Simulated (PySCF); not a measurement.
# The first ionisation energy along group 16

Calculated with PySCF 2.14 from differences of total energies of unrestricted determinants, without spin-orbit coupling. Values in eV. The last column holds reference values (NIST; (s) semi-empirical, (t) theoretical, else measured). Unmarked ones compare directly (S terms, centres of terms, or small fine structure); those marked * lie between the lowest fine-structure levels and include a spin-orbit shift.

| element | configurations | UHF | MP2 (valence) | SCS-MP2 (valence) | CCSD (valence) | CCSD(T) (valence) | PBE | reference |
| --- | --- | --- | --- | --- | --- | --- | --- | --- |
| O (aug-cc-pVQZ-DK, spin-free X2C) | [He] 2s2 2p4 → [He] 2s2 2p3 | 12.015 | 13.425 | 13.553 | 13.453 | 13.505 | 14.055 | 13.608 |
| Se (aug-cc-pVQZ-DK, spin-free X2C) | [Ar] 3d10 4s2 4p4 → [Ar] 3d10 4s2 4p3 | 8.543 | 9.344 | 9.430 | 9.460 | 9.501 | 9.635 | 9.635 |
| Te (aug-cc-pVQZ-DK3, spin-free X2C) | [Kr] 4d10 5s2 5p4 → [Kr] 4d10 5s2 5p3 | 7.731 | 8.455 | 8.533 | 8.582 | 8.621 | 8.733 | 8.749 |
| Po (aug-cc-pVQZ-DK3, spin-free X2C) | [Xe] 4f14 5d10 6s2 6p4 → [Xe] 4f14 5d10 6s2 6p3 | 7.278 | 8.008 | 8.084 | 8.125 | 8.163 | n/a | 8.418 * |

Problem. Fill in the row of S (aug-cc-pVQZ-DK, spin-free X2C) ([Ne] 3s2 3p4 → [Ne] 3s2 3p3).

Solution. UHF 9.221; MP2 (valence) 10.085; SCS-MP2 (valence) 10.185; CCSD (valence) 10.194; CCSD(T) (valence) 10.240; PBE 10.415; reference 10.336 (eV).

For Po a determinant mixes LS terms or the coupling is close to jj, so these rows are model values.

"Valence" correlates the outer s and p shells and, in groups 3 to 12 and the f block, the outer d or f shell, open or full, or the next shell where the ion has no valence electron left; the wider scheme adds the next inner shell.
